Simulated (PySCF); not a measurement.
**N2H (dinitrogen monohydride) at UPBE/STO-3G**

What is the energy change on altering one bond length of N2H (dinitrogen monohydride) at UPBE/STO-3G? The job is set up through a Python script.

The results are computed with PySCF 2.14.0.

10 further runs of the same task are left out: 10 set aside as unsound or not needed.

**1. Starting point**

N2H has 3 atoms, charge 0, and is taken as a doublet. As SMILES, `[N]=N`. The shape is that of a GFN2-xTB optimisation.

Bond lengths: N1–N2 1.164 Å, N2–H3 1.037 Å. Angles: N1–N2–H3 124.8°.

**2. The energy at UPBE/STO-3G**

calc.py

```python
from pyscf import gto, dft

mol = gto.M(
    atom='''
N      0.715210    -0.640440     0.325220
N     -0.243160    -0.185380    -0.152740
H     -0.472040     0.825820    -0.172480
''',
    charge=0,
    basis='sto-3g',
    verbose=3,
    max_memory=1860,
    spin=1,
)

ks = dft.UKS(mol, xc='pbe')
ks.grids.level = 5
ks.conv_tol = 1e-10
ks.kernel()
if not ks.converged:
    ks = ks.newton().run(ks.mo_coeff, ks.mo_occ)

e_tot = ks.e_tot
print('E(%s) = %.9f' % ('PBE', e_tot))
```

Launch:

```
$ OMP_NUM_THREADS=1 python calc.py
```

The log of the run:

```text
converged SCF energy = -108.430601436726  <S^2> = 0.75128765  2S+1 = 2.0012872
E(PBE) = -108.430601437
```

Run time: 2.1 s. Hardware: 1 thread of Arm Neoverse V1, shared host; peak memory 0.16 GiB.

**3. The distorted shape**

input.py

```python
from pyscf import gto, dft

molecule = gto.M(
    atom=[
    ('N', (0.898305, -1.449360, 0.341011)),
    ('N', (-0.060065, -0.994300, -0.136949)),
    ('H', (-0.472040, 0.825820, -0.172480)),
],
    verbose=3,
    spin=1,
    basis='sto-3g',
    max_memory=1860,
)

calc0 = dft.UKS(molecule, xc='pbe')
calc0.grids.level = 5
calc0.conv_tol = 1e-10
calc0.kernel()
if not calc0.converged:
    calc0 = calc0.newton().run(calc0.mo_coeff, calc0.mo_occ)

energy = calc0.e_tot
print('E(%s) = %.9f' % ('PBE', energy))
```

Launch:

```
$ OMP_NUM_THREADS=1 python input.py
```

The log of the run:

```text
WARN: HOMO -0.119096496008677 >= LUMO -0.119096496008675

converged SCF energy = -108.413867580352  <S^2> = 0.754042  2S+1 = 2.0040379
E(PBE) = -108.413867580
```

Run time: 2.1 s. Hardware: 1 thread of Arm Neoverse V1, shared host; peak memory 0.16 GiB.

**4. Outcome**

Level: UPBE/STO-3G.

```
                                                         quantity          value
                                        first shape: total energy  -108.43060 Eh
                                       first shape: dipole moment         1.90 D
                  first shape: HOMO energy (highest over α and β)       -1.69 eV
                   first shape: LUMO energy (lowest over α and β)        0.17 eV
                                                first shape: ⟨S²⟩          0.751
                                    distorted shape: total energy  -108.41387 Eh
                                   distorted shape: dipole moment         0.41 D
              distorted shape: HOMO energy (highest over α and β)       -4.25 eV
               distorted shape: LUMO energy (lowest over α and β)       -0.48 eV
                                            distorted shape: ⟨S²⟩          0.754
energy change with the N2–H3 bond stretched from 1.037 to 1.867 Å       0.455 eV
```

With the N2–H3 bond stretched from 1.037 to 1.867 Å the energy rises by 0.46 eV (43.9 kJ/mol). The first shape isn't relaxed at this level, so the change isn't measured from a minimum. The minimal basis adds a large error of its own.
